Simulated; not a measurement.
# O2Si: harmonic frequencies at the relaxed geometry in Python

Aim: harmonic frequencies at the relaxed geometry, for O2Si, run from a script. SMILES: O=[Si]=O.

Program: the Python package of the program. Level of theory: CAM-B3LYP/6-31G*. These are calculated values, not measurements.

## 1. The system

Bond lengths: O1–Si2 1.571 Å, Si2–O3 1.571 Å. Angles: O1–Si2–O3 180.0°.

No structure file is read: the coordinates are typed or built in the script.

## 2. Script

freq_o2si.py reads:

```python
# -*- coding: utf-8 -*-
"""Harmonic frequencies of O2Si at its relaxed geometry."""

import itertools
import logging
import sys

import dft as az
from ase import Atoms
from ase.data import atomic_numbers, covalent_radii
import numpy as np

logging.basicConfig(stream=sys.stdout, format="%(levelname)s %(message)s")
logger = logging.getLogger("dft_job")
logger.setLevel(logging.INFO)

atoms = Atoms(["O", "Si", "O"], positions=[
    (-1.5693, 0.0744, 0.0),
    (0.0, 0.0, 0.0),
    (1.5693, -0.0744, 0.0),
])
geometry = az.Crystal.molecule_from_ase(atoms)

job = (
    geometry.calculation()
    .basis(gaussian="6-31G*")
    .functional("cam_b3lyp")
    .accuracy("medium")
    .scf(lower_state_search="light")
)
symbols = [site.symbol for site in geometry.cartesian_sites]
start = np.array([site.position_ang for site in geometry.cartesian_sites], dtype=float)
def progress(event):
    if event["event"] == "relax_step":
        row = event["data"]
        logger.info(f"step {row['step']:3d}  E = {row['lagrangian_ev']:.6f} eV  largest force component {row['allowed_force_max_ev_ang']:.4f} eV/A")


r = job.relax(force_tolerance=0.003, max_steps=100).session().plan().execute(on_event=progress).report
end = np.array(r["positions_ang"])

# pairs closer than 1.2 times the sum of covalent radii, before or after
radius = [covalent_radii[atomic_numbers[s]] for s in symbols]
span = lambda where, i, j: np.linalg.norm(where[i] - where[j])
bonded = [(i, j) for i, j in itertools.combinations(range(len(symbols)), 2) if min(span(start, i, j), span(end, i, j)) < 1.2 * (radius[i] + radius[j])]
logger.info("pair        before    after (A)")
for i, j in bonded:
    print(f"{symbols[i]}{i}-{symbols[j]}{j}".ljust(10), f"{span(start, i, j):8.4f} {span(end, i, j):8.4f}")

# frequencies need a stationary point, so they are taken at the relaxed geometry
minimum = az.Crystal.molecule()
for symbol, place in zip(symbols, end):
    minimum = minimum.atom(symbol, place.tolist())
vibrating = (
    minimum.calculation()
    .basis(gaussian="6-31G*")
    .functional("cam_b3lyp")
    .accuracy("medium")
    .scf(lower_state_search="light")
    .phonons(temperatures=(298.15, 498.15, 100))
)
vib = vibrating.run(threads=1, pin="off").report["vibrations"]
sums = vib["harmonic_sums"]
modes = [m["omega_inv_cm"] for m in sums["modes_at_gamma"] if m["rigid_motion"] == "no"]
print("frequencies (1/cm):", " ".join(f"{w:.0f}" for w in modes))
print("imaginary modes:", sum(w < 0 for w in modes), " zero-point energy:", round(sums["zero_point_energy_ev"], 4), "eV")
logger.info("T (K)   F_vib (eV)   S_vib (meV/K)   C_vib (meV/K)")
for row in zip(sums["temperatures_k"], sums["vibrational_free_energy_ev"], vib["entropy_ev_per_k"], vib["heat_capacity_ev_per_k"]):
    logger.info(f"{row[0]:6.1f} {row[1]:11.4f} {1000 * row[2]:13.4f} {1000 * row[3]:15.4f}")
```

## 3. The input behind the calls

The engine receives this input (first run):

```yaml
crystal:
  periodic: [false, false, false]
  atoms:
    - { symbol: O, position_ang: [-1.5693, 0.0744, 0.0] }
    - { symbol: Si, position_ang: [0.0, 0.0, 0.0] }
    - { symbol: O, position_ang: [1.5693, -0.0744, 0.0] }
accuracy: medium
basis:
  gaussian:
    orbitals: "6-31G*"
hamiltonian:
  xc: cam_b3lyp
scf:
  lower_state_search: light
relax:
  f_tol: 0.003
  max_steps: 100
```

## 4. Running it

Launch:

```bash
$ python freq_o2si.py
```

Log:

```text
INFO step   1  E = -11969.136894 eV  largest force component 3.1793 eV/A
INFO step   2  E = -11969.299587 eV  largest force component 1.5885 eV/A
INFO step   3  E = -11969.344364 eV  largest force component 0.2427 eV/A
INFO step   4  E = -11969.345307 eV  largest force component 0.0082 eV/A
INFO step   5  E = -11969.345308 eV  largest force component 0.0000 eV/A
INFO pair        before    after (A)
O0-Si1       1.5711   1.5094
Si1-O2       1.5711   1.5094
frequencies (1/cm): 275 275 1023 1487
imaginary modes: 0  zero-point energy: 0.1897 eV
INFO T (K)   F_vib (eV)   S_vib (meV/K)   C_vib (meV/K)
INFO  298.1      0.1736        0.1401          0.1679
INFO  398.1      0.1569        0.1933          0.2012
INFO  498.1      0.1351        0.2416          0.2295
```

Wall time 9.5 s (1 thread of Intel Xeon 6975P-C (Granite Rapids), shared host); peak memory 0.19 GiB.

## 5. Inputs of later runs

The engine's inputs for the other runs:

Run 2, against run 1:

```diff
@@ -4,3 +4,3 @@
-    - { symbol: O, position_ang: [-1.5693, 0.0744, 0.0] }
-    - { symbol: Si, position_ang: [0.0, 0.0, 0.0] }
-    - { symbol: O, position_ang: [1.5693, -0.0744, 0.0] }
+    - { symbol: O, position_ang: [-1.5076859928344009, 0.07147890006017836, 4.671053337499754e-13] }
+    - { symbol: Si, position_ang: [-1.026848323880954e-12, 3.0391229147908934e-12, -8.048607339493567e-13] }
+    - { symbol: O, position_ang: [1.5076859928354274, -0.07147890006321748, 3.3775540019938136e-13] }
@@ -15,3 +15,5 @@
-relax:
-  f_tol: 0.003
-  max_steps: 100
+phonons:
+  temperatures:
+    t_min: 298.15
+    t_max: 498.15
+    t_step: 100.0
```

Lines on the test bed's own set-up are left out of the output.

A comment line of the script is reworded here; the code is as run.

## 6. The engine's runs

From the records of these 2 runs:

| run | kind of run | energy from run 2 (eV) | SCF cycles in all | CPU time (s) |
| --- | --- | --- | --- | --- |
| 1 | relaxation | 0.0000 | 60 | 3.4 |
| 2 | phonons | 0.0000 | 99 | 5.8 |

## 7. How the relaxation of run 1 went

Step by step:

| step | E - E(step 1) (eV) | largest force component (eV/Å) |
| --- | --- | --- |
| 1 | 0.0000 | 3.1793 |
| 2 | -0.1627 | 1.5885 |
| 3 | -0.2075 | 0.2427 |
| 4 | -0.2084 | 0.0081 |
| 5 | -0.2084 | 0.0000 |

Step 1 is the start.

Before: Bond lengths: O1–Si2 1.571 Å, Si2–O3 1.571 Å. Angles: O1–Si2–O3 180.0°.

After: Bond lengths: O1–Si2 1.509 Å, Si2–O3 1.509 Å. Angles: O1–Si2–O3 180.0°.

## 8. Vibrations

Frequencies (cm⁻¹; negative: imaginary): 275, 275, 1023, 1487.

## 9. Results

| quantity | value |
| --- | --- |
| runs compared | 2 |
| moves of the relaxation of run 1 | 4 |
| energy gained in run 1 | 0.208 eV |
| last largest force component of run 1 | 0.0000 eV/Å |
| highest frequency | 1487 cm⁻¹ |
| imaginary modes | 0 |
| zero-point energy | 0.190 eV |

In words: Run 1: The relaxation took 4 moves; the largest shift is 0.062 Å. All frequencies are real, so the geometry is a minimum. The values are harmonic; measured fundamentals also hold anharmonic shifts, mostly downward for stretches. The frequencies are harmonic and unscaled, in a modest basis.
